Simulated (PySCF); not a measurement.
Compound: C₅H₁₀N (doublet state).
Geometry (GFN2-xTB, Å), atoms numbered from 1 in this order:
```xyz
16
C5H10N angstrom
C     -1.7310   -0.9721    0.9947
C     -1.0931    0.1509    0.8872
C      0.0426    0.7502    0.1741
C     -0.4518    1.8108   -0.8133
N      0.8400   -0.2376   -0.5553
C      1.6347   -1.1263    0.2597
H     -1.4884   -1.8953    0.4586
H     -2.5838   -1.0719    1.6521
H      0.7180    1.2238    0.8989
H      0.3919    2.2229   -1.3595
H     -0.9606    2.6090   -0.2803
H     -1.1471    1.3673   -1.5226
H      0.2385   -0.7657   -1.1803
H      2.3229   -0.5283    0.8579
H      1.0446   -1.7555    0.9402
H      2.2151   -1.7735   -0.3969
```

The hyperfine couplings belong to this conformer and change with its torsions.

As a line formula: `C=[C][C@H](C)NC` [radical].

Level of theory: UKS B3LYP, pcH-1 on C H N, non-relativistic, mean-field spin-orbit, GIAO (PySCF 2.14.0). Geometry: GFN2-xTB, one conformer, isolated molecule. A GFN2-xTB geometry isn't a minimum of the functional, and hyperfine couplings can be far from their values at a DFT geometry. No stability test was run, so a lower SCF solution isn't excluded.

**Question.** What is the g tensor, term by term?

**Answer.** 
```csv
Δg (ppm),1,2,3
relativistic mass correction,-159,-159,-159
gauge correction,33,9,15
orbital Zeeman/spin–orbit,-568,23,885
total,-694,-127,741
```

So g = 2.00162, 2.00219, 2.00306 and g_iso = 2.00229; the tensor is rhombic: the two nearest values differ by 40 % of g3 − g1. Axes: g1 points within 14° of the C2–C3 bond and g2 points within 10° of the C1–H7 bond.

**Question.** What are the electron Larmor frequencies g μB B/h along the three axes at 340 mT?

**Answer.** 9.5252, 9.5279, 9.5320 GHz for g1, g2 and g3, a range of 6.8 MHz.

**Question.** At 93.511 GHz, how far is the centre of the isotropic spectrum from where a free electron (g = 2.002319) resonates?

**Answer.** B = hν/(g μB) with μB/h = 13.99624 MHz/mT gives 3336.71 mT for the free electron and 3336.75 mT at g_iso, 0.04 mT higher.

**Question.** In a frozen sample, at which fields do the three g values resonate at 9.5, 34, 94 and 263 GHz (hyperfine left aside), and which band first spreads them over more than twice a line width of 1.0 mT?

**Answer.** 
```csv
band,GHz,B(g3) mT,B(g2) mT,B(g1) mT,spread mT
X,9.5,338.86,339.01,339.10,0.24
Q,34.0,1212.76,1213.28,1213.63,0.87
W,94.0,3352.91,3354.37,3355.32,2.40
J,263.0,9381.02,9385.09,9387.75,6.73
```

The spread grows in proportion to the frequency. W band is the first where it exceeds 2.0 mT.

The largest Mulliken spin populations are on C2 (+0.94), C1 (-0.16), N5 (+0.10) and H7 (+0.09). C2 is the only atom above +0.15.

The HOMO–LUMO gaps are 5.83 eV among the α and 4.57 eV among the β orbitals.

Time: 73 s wall (grids of density and orbitals included); peak memory 0.93 GiB. Hardware: an Arm Neoverse N1 with one thread, shared host.
